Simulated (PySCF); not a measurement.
# Relatives of 2-butanol: proton affinities (298 K, kJ/mol) at the best site tried

Computed at ωB97X-D3(BJ)/def2-TZVP // PBE0-D3(BJ)/def2-SVP with PySCF (density fitting, grid level 2). ωB97X-D3(BJ) is ωB97X-V with D3(BJ) in place of VV10. Enthalpies at 298.15 K use unscaled PBE0-D3(BJ)/def2-SVP harmonic frequencies.

Starting point: 2-butanol, `CC[C@H](C)O` (C4H10O), 810 (`CCC(C)[OH2+]`).

```
                                molecule  value  change  site or products
ethyl isopropyl ether, CCOC(C)C (C5H12O)    850      40      CC[OH+]C(C)C
   sec-butylamine, CC[C@@H](C)N (C4H11N)    940     130      CCC(C)[NH3+]
```

Gas phase, one low conformer a species, no spin-orbit coupling; the best conformer of a species may have been missed, which can turn small differences round.

Problem. How does the value change on going from the starting point to 2-butanethiol, `CC[C@H](C)S` (C4H10S)?

Solution. It rises by 16 to 826 (`CCC(C)[SH2+]`).

Run times: 4 timed runs behind this (inputs of 15 to 18 atoms) took 12 to 16 min of wall time each, on one thread of various Arm Neoverse and Intel Xeon processors. The hosts were shared, so the times are rough.
